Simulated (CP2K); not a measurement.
# C2H3Al (ethynylalumane) at GFN1-xTB

Aim: the energy difference between two shapes of C2H3Al (ethynylalumane) at GFN1-xTB, from 2 runs. 

The results are computed with CP2K 2026.2.

1 further run of the same task is left out (it didn't finish).

**1. The structure to begin with**

C2H3Al: 6 atoms, total charge 0, spin state singlet. SMILES: `C#[C][AlH2]`. Geometry: relaxed at PBE0-D4/def2-TZVP.

Bond lengths: C1–C2 1.211 Å, C2–Al3 1.906 Å, C1–H4 1.067 Å, Al3–H5 1.580 Å, Al3–H6 1.580 Å. Angles: C1–C2–Al3 179.9°, C2–C1–H4 180.0°, C2–Al3–H5 118.8°, C2–Al3–H6 118.8°, H5–Al3–H6 122.4°.

**2. Energy and gradient at GFN1-xTB**

The input, molecule.inp:

```
&GLOBAL
  PROJECT_NAME molecule
  RUN_TYPE ENERGY_FORCE
  PRINT_LEVEL MEDIUM
&END
&FORCE_EVAL
  METHOD Quickstep
  &DFT
    CHARGE 0
    MULTIPLICITY 1
    &QS
      METHOD XTB
      EPS_DEFAULT 1.0E-10
      &XTB
        GFN_TYPE 1
        CHECK_ATOMIC_CHARGES F
      &END
    &END
    &POISSON
      PERIODIC NONE
      POISSON_SOLVER ANALYTIC
    &END
    # self-consistent field
    &SCF
      SCF_GUESS ATOMIC
      EPS_SCF 1.0E-07
      MAX_SCF 150
      ADDED_MOS 4
      &DIAGONALIZATION
        ALGORITHM STANDARD
      &END
      &MIXING
        METHOD BROYDEN_MIXING
        ALPHA 0.2
        NBUFFER 8
      &END
      &SMEAR ON
        METHOD FERMI_DIRAC
        ELECTRONIC_TEMPERATURE [K] 300
      &END
    &END
    &PRINT
      &MOMENTS
        PERIODIC F
        REFERENCE COM
        MAX_MOMENT 1
      &END
      &MO ON
        ENERGIES T
        OCCUPATION_NUMBERS T
        NDIGITS 6
        &EACH
          QS_SCF 0
        &END
        ADD_LAST NUMERIC
      &END
      &HIRSHFELD OFF
      &END
    &END
  &END
  &SUBSYS
    # box in angstrom
    &CELL
      ABC [angstrom] 14.6 16.4 14.6
      PERIODIC NONE
    &END
    &COORD
      C     -0.792800    -1.637600    -0.298100
      C     -0.266100    -0.564200    -0.106200
      Al     0.564800     1.124200     0.195000
      H     -1.257000    -2.583100    -0.467400
      H      1.356700     1.804700    -0.990500
      H      0.436600     1.792000     1.621000
    &END
    &TOPOLOGY
      &CENTER_COORDINATES
      &END
    &END
  &END
  &PRINT
    &FORCES ON
    &END
  &END
&END
```

Run with:

```console
OMP_NUM_THREADS=1 cp2k.psmp molecule.inp > molecule.out
```

Output:

```text
CP2K| version string:                                       CP2K version 2026.2
[...]
 GLOBAL| Method name                                                        CP2K
[...]
 GLOBAL| Run type                                                   ENERGY_FORCE
[...]
                             - Atoms:                                          6
[...]
                             - Spherical basis functions:                     23
[...]
 Number of electrons:                                                         14
[...]
     1 NoMix/Diag. 0.20E+00    0.0     0.35691670        -7.0262508483 -7.03E+00
[...]
    34 Broy./Diag. 0.20E+00    0.0     0.00000004        -7.0382884477 -1.79E-08
  *** SCF run converged in    34 steps ***
[...]
  Fermi energy:                                                -0.25716256398459
[...]
 TB_DIPOLE| Moment [Debye]         -0.06746635      -0.13789917      -0.02493678
 TB_DIPOLE| Derivative [a.u.]       0.00000000       0.00000000       0.00000000
[...]
 ENERGY| Total FORCE_EVAL ( QS ) energy [hartree]             -7.038288452425879
 FORCES| Atomic forces [hartree/bohr]
 FORCES|   Atom     x               y               z               |f|
 FORCES|      1 -3.04221805E-03 -6.18680918E-03 -1.11939661E-03   6.98460789E-03
 FORCES|      2 -4.48204610E-05 -1.13689749E-04 -2.04615323E-05   1.23906849E-04
 FORCES|      3  6.60582439E-03  1.34470281E-02  2.41305612E-03   1.51750559E-02
 FORCES|      4  6.42725708E-04  1.31664189E-03  2.46707769E-04   1.48576812E-03
 FORCES|      5 -4.95289960E-03 -4.26808056E-03  7.39698278E-03   9.87233916E-03
 FORCES|      6  7.91388016E-04 -4.19509052E-03 -8.91688853E-03   9.88615095E-03
 FORCES| Sum    -1.62630326E-17 -5.99346961E-16  5.72458747E-17
 FORCES| Total atomic force                                       6.02294244E-16
[...]
```

Run time: 0.58 s. Hardware: 1 thread of Arm Neoverse N1, shared host; peak memory 0.15 GiB.

**3. The distorted shape**

The input, calc.inp:

```
&GLOBAL
 PROJECT_NAME calc
 RUN_TYPE ENERGY_FORCE
 PRINT_LEVEL MEDIUM
&END GLOBAL

&FORCE_EVAL
 METHOD Quickstep
 &DFT
  CHARGE 0
  MULTIPLICITY 1
  &QS
   METHOD XTB
   EPS_DEFAULT 1.0E-10
   &XTB
    GFN_TYPE 1
    CHECK_ATOMIC_CHARGES F
   &END XTB
  &END QS
  &POISSON
   PERIODIC NONE
   POISSON_SOLVER ANALYTIC
  &END POISSON
  &SCF
   SCF_GUESS ATOMIC
   EPS_SCF 1.0E-07
   MAX_SCF 150
   ADDED_MOS 4
   &DIAGONALIZATION
    ALGORITHM STANDARD
   &END DIAGONALIZATION
   &MIXING
    METHOD BROYDEN_MIXING
    ALPHA 0.2
    NBUFFER 8
   &END MIXING
   &SMEAR ON
    METHOD FERMI_DIRAC
    ELECTRONIC_TEMPERATURE [K] 300
   &END SMEAR
  &END SCF
  &PRINT
   &MOMENTS
    PERIODIC F
    REFERENCE COM
    MAX_MOMENT 1
   &END MOMENTS
   &MO ON
    ENERGIES T
    OCCUPATION_NUMBERS T
    NDIGITS 6
    &EACH
     QS_SCF 0
    &END EACH
    ADD_LAST NUMERIC
   &END MO
   &HIRSHFELD OFF
   &END HIRSHFELD
  &END PRINT
 &END DFT
 &SUBSYS
  &CELL
   ABC [angstrom] 14.7 16.3 14.6
   PERIODIC NONE
  &END CELL
  &COORD
   C     -0.778502    -1.731280    -0.347189
   C     -0.240058    -0.566723    -0.104555
   Al     0.574383     1.135169     0.252276
   H     -1.300730    -2.591856    -0.398115
   H      1.395143     1.724165    -0.948173
   H      0.394494     1.690487     1.613538
  &END COORD
  &TOPOLOGY
   &CENTER_COORDINATES
   &END CENTER_COORDINATES
  &END TOPOLOGY
 &END SUBSYS
 &PRINT
  &FORCES ON
  &END FORCES
 &END PRINT
&END FORCE_EVAL
```

Run with:

```console
OMP_NUM_THREADS=1 cp2k.psmp -i calc.inp -o calc.out
```

Output:

```text
CP2K| version string:                                       CP2K version 2026.2
[...]
 GLOBAL| Method name                                                        CP2K
[...]
 GLOBAL| Run type                                                   ENERGY_FORCE
[...]
                             - Atoms:                                          6
[...]
                             - Spherical basis functions:                     23
[...]
 Number of electrons:                                                         14
[...]
     1 NoMix/Diag. 0.20E+00    0.0     0.33239788        -7.0090379190 -7.01E+00
[...]
    23 Broy./Diag. 0.20E+00    0.0     0.00000003        -7.0219523806 -2.73E-08
  *** SCF run converged in    23 steps ***
[...]
  Fermi energy:                                                -0.27936521216278
[...]
 TB_DIPOLE| Moment [Debye]         -0.03995925       0.17956766       0.23318219
 TB_DIPOLE| Derivative [a.u.]       0.00000000       0.00000000       0.00000000
[...]
 ENERGY| Total FORCE_EVAL ( QS ) energy [hartree]             -7.021952375281275
 FORCES| Atomic forces [hartree/bohr]
 FORCES|   Atom     x               y               z               |f|
 FORCES|      1  7.74382500E-02  1.64761193E-01  3.27614085E-02   1.84976331E-01
 FORCES|      2 -5.71468706E-02 -1.24395431E-01 -2.62488423E-02   1.39387911E-01
 FORCES|      3  6.27341039E-03 -3.96358472E-03 -1.73222824E-02   1.88448176E-02
 FORCES|      4 -2.16692353E-02 -4.08579215E-02 -5.57765482E-03   4.65836424E-02
 FORCES|      5 -4.26315356E-03 -1.03617543E-03  7.74899558E-03   8.90477795E-03
 FORCES|      6 -6.32400902E-04  5.49192004E-03  8.63837543E-03   1.02558591E-02
 FORCES| Sum    -7.90383384E-17 -7.14706072E-16 -1.61329283E-16
 FORCES| Total atomic force                                       7.36938916E-16
[...]
```

It took 0.55 s on 1 thread of Arm Neoverse N1, shared host; peak memory 0.15 GiB.

**4. Summary of results**

At GFN1-xTB:

| quantity | value |
| --- | --- |
| first shape: total energy | -7.03829 Eh |
| first shape: dipole moment (from atomic charges alone) | 0.16 D |
| first shape: HOMO energy | -12.12 eV |
| first shape: LUMO energy | -6.08 eV |
| first shape: HOMO–LUMO gap | 6.04 eV |
| first shape: dispersion energy | -3.31 kJ/mol |
| first shape: largest force on an atom | 0.780 eV/Å |
| distorted shape: total energy | -7.02195 Eh |
| distorted shape: dipole moment (from atomic charges alone) | 0.30 D |
| distorted shape: HOMO energy | -11.83 eV |
| distorted shape: LUMO energy | -6.69 eV |
| distorted shape: HOMO–LUMO gap | 5.14 eV |
| distorted shape: dispersion energy | -3.31 kJ/mol |
| distorted shape: largest force on an atom | 9.512 eV/Å |
| energy change with the atoms displaced | 0.445 eV |

**Reading.** With the atoms displaced the energy rises by 0.44 eV (10.3 kcal/mol). The first shape isn't relaxed at this level, so the change isn't measured from a minimum. The largest force (first shape) is 0.78 eV/Å: the shape isn't a stationary point for this species at this level. The dipole (first shape) comes from point charges on the atoms alone, without atomic dipoles, so it is partial. The dipole (distorted shape) comes from point charges on the atoms alone, without atomic dipoles, so it is partial.
